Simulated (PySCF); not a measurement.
Compound: C₅H₈Cl (doublet state).
Z-matrix (Å and degrees, GFN2-xTB geometry), rows numbered from 1:
```
C 
C   1  1.3682
C   2  1.5023  1  119.81
C   2  1.3940  1  120.61  3   179.85
C   4  1.4613  2  124.37  1   178.45
Cl  5  1.8466  4  109.85  2   -82.82
H   1  1.0754  2  121.27  3  -179.86
H   1  1.0747  2  121.60  3     0.22
H   3  1.0879  2  110.24  1  -125.16
H   3  1.0861  2  110.62  1    -4.82
H   3  1.0893  2  110.53  1   115.27
H   4  1.0795  2  118.24  1     3.90
H   5  1.0871  4  112.94  2   161.16
H   5  1.0875  4  113.75  2    33.35
```

The hyperfine couplings belong to this conformer and change with its torsions.

Identity: `C(=C\CCl)(/[CH2])C` [radical].

Method: UKS B3LYP, pcH-1 on C Cl H, non-relativistic, mean-field spin-orbit, GIAO in PySCF 2.14.0. Geometry: GFN2-xTB, one conformer, isolated molecule. The geometry wasn't refined by DFT: couplings that depend on bond lengths, twists or pyramidal angles can differ widely from those at the functional's own minimum. Stability of the SCF solution: not tested. ⟨S²⟩ is 0.776 where a pure state has 0.75.

**Question.** What is the g tensor, term by term?

**Answer.** 
| Δg (ppm) | 1 | 2 | 3 |
| --- | --- | --- | --- |
| relativistic mass correction | -162 | -162 | -162 |
| gauge correction | 19 | -3 | 31 |
| orbital Zeeman/spin–orbit | -872 | -52 | 1333 |
| total | -1016 | -217 | 1201 |

So g = 2.00130, 2.00210, 2.00352 and g_iso = 2.00231; the tensor is rhombic: the two nearest values differ by 36 % of g3 − g1. Axes: g3 points within 15° of the C1–C2 bond.

**Question.** At 9.437 GHz, how far is the centre of the isotropic spectrum from where a free electron (g = 2.002319) resonates?

**Answer.** B = hν/(g μB) with μB/h = 13.99624 MHz/mT gives 336.74 mT for the free electron and 336.74 mT at g_iso, the same within 0.01 mT.

**Question.** What are the electron Larmor frequencies g μB B/h along the three axes at 1200 mT?

**Answer.** 33.6129, 33.6263, 33.6501 GHz for g1, g2 and g3, a range of 37.2 MHz.

**Question.** How much does each term add to the isotropic shift?

**Answer.** The mass correction -162, the orbital-Zeeman/spin–orbit term 136 and the gauge correction 16 ppm, for a total of -11 ppm. The mass correction is the largest in size. The mass correction is the same along every axis, so the anisotropy comes from the other two: their spans along these axes are 33 (gauge) and 2205 ppm (orbital Zeeman/spin–orbit).

**Question.** In a frozen sample, at which fields do the three g values resonate at 9.5, 34, 94 and 263 GHz (hyperfine left aside), and which band first spreads them over more than twice a line width of 0.3 mT?

**Answer.** 
| band | GHz | B(g3) mT | B(g2) mT | B(g1) mT | spread mT |
| --- | --- | --- | --- | --- | --- |
| X | 9.5 | 338.78 | 339.02 | 339.16 | 0.38 |
| Q | 34.0 | 1212.48 | 1213.34 | 1213.82 | 1.34 |
| W | 94.0 | 3352.14 | 3354.52 | 3355.86 | 3.71 |
| J | 263.0 | 9378.87 | 9385.51 | 9389.26 | 10.39 |

The spread grows in proportion to the frequency. Q band is the first where it exceeds 0.6 mT.

Largest spin populations (Mulliken): C4 (+0.66), C1 (+0.61), C2 (-0.25) and Cl6 (+0.09). The positive populations add up to 1.39 and the negative ones to -0.39, together 2S = 1. The angles at C4 add up to 359.8°, so it is planar; its axial dipolar tensor and the negative coupling of its proton fit spin in a p orbital normal to that plane.

The HOMO–LUMO gaps are 5.57 eV among the α and 4.97 eV among the β orbitals.

Run time: the PySCF run behind this (14 atoms in its input) needed 44 s of wall time on one thread of Arm Neoverse V2, with a peak memory of 0.87 GiB. The host was shared with other jobs, which can slow a run.
